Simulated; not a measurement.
# AlH3+ (doublet): inputs that go wrong at angle H2–Al1–H3 = 73.3°

2 inputs are run for AlH3+ (doublet) as typed; the log has to tell whether the result can be used and what must change.

The runs use an electronic-structure code, Gaussian basis; the settings change from run to run.

11 further runs of the same task are left out: 4 for a known fault of the program, 5 that didn't finish, 2 set aside as unsound or not needed.

## Step 1: What is computed

The geometry derives from a PBE0/def2-TZVP stationary point (not a proven minimum). One angle is set to the value named; bond lengths are kept.

4 atoms, charge 1, spin multiplicity 2.

Atoms are counted from 1 here; the program's logs count them from 0.

Bond lengths: Al1–H2 1.560 Å, Al1–H3 1.560 Å. Angles: H2–Al1–H3 73.3°.

## Step 2: Try 1

in.yaml

```yaml
crystal:
  periodic: [false, false, false]
  atoms:
    - {symbol: Al, position_ang: [0.000000, -0.015607, 0.000000]}
    - {symbol: H, position_ang: [0.000000, 1.236282, -0.931431]}
    - {symbol: H, position_ang: [0.000000, 1.236282, 0.931431]}
    - {symbol: H, position_ang: [0.000000, -2.054779, 0.000000]}
basis:
  gaussian: {orbitals: aug-cc-pVDZ, fitting: {mean_field: def2-universal-jkfit}}
total_charge: 1
correlation: {method: sc_nevpt2, electrons: outside_noble_gas, active_space: {window: {electrons: 3, orbitals: 3}}}
scf: {lower_state_search: full}
magnetization: {spin_polarized: true, initial_magnetization: 1}
```

Run with:

```
> dft run in.yaml --threads 1 --pin off --events-out ev --progress --plain --max-ram 2393MiB
```

Log:

```text
Error: invalid value for `correlation.active_space`: it starts from restricted Hartree–Fock orbitals; set hamiltonian.xc: hf without magnetization.spin_polarized
```

Run time: 0.03 s. Hardware: 1 thread of Arm Neoverse N1, shared host.

Diagnosis: The run was refused. An active space is asked on unrestricted orbitals. Cure: drop spin_polarized: true.

## Step 3: Try 2

in.yaml

```yaml
crystal:
  periodic: [false, false, false]
  atoms:
    - {symbol: Al, position_ang: [0.000000, -0.015607, 0.000000]}
    - {symbol: H, position_ang: [0.000000, 1.236282, -0.931431]}
    - {symbol: H, position_ang: [0.000000, 1.236282, 0.931431]}
    - {symbol: H, position_ang: [0.000000, -2.054779, 0.000000]}
basis:
  gaussian: {orbitals: aug-cc-pVDZ}
total_charge: 1
magnetization: {spin_polarized: false, initial_magnetization: 1}
hamiltonian: {pseudopotentials: {relativity: scalar}}
correlation: {method: CCSDT(Q), electrons: outside_noble_gas, diis_vectors: 4}
scf: {lower_state_search: off}
output: {forces: true}
```

Same command.

Log:

```text
Error: YAML parse error: error: line 13 column 23: unknown variant `CCSDT(Q)`, expected one of mp2, rpa, ccsd, ccsd_t, bccd, bccd_t, ccsdt, ccsdt_q, ccsdt_q_b, ccsdtq, fci, sc_nevpt2, fic_nevpt4_sd, fic_mrcisd_q, fic_mrcisd_q_relaxed
  --> <input>:13:23
   |
11 | magnetization: {spin_polarized: false, initial_magnetization: 1}
12 | hamiltonian: {pseudopotentials: {relativity: scalar}}
13 | correlation: {method: CCSDT(Q), electrons: outside_noble_gas, diis_vectors: 4}
   |                       ^ unknown variant `CCSDT(Q)`, expected one of mp2, rpa, ccsd, ccsd_t, bccd, bccd_t, ccsdt, ccsdt_q, ccsdt_q_b, ccsdtq, fci, sc_nevpt2, fic_nevpt4_sd, fic_mrcisd_q, fic_mrcisd_q_relaxed
14 | scf: {lower_state_search: off}
15 | output: {forces: true}
   |
```

It took 0.03 s on 1 thread of Arm Neoverse N1, shared host.

Diagnosis: The run was refused. The method's name isn't one that the program knows. To mend it, name one from the list in the message.

## Step 4: Summary

```csv
try,level,ended,cause,time
1,"NEVPT2(3,3)/aug-cc-pVDZ",refused,an active space is asked on unrestricted orbitals,0.03 s
2,'CCSDT(Q)'/aug-cc-pVDZ,refused,the method's name isn't one that the program knows,0.03 s
```

2 refused.
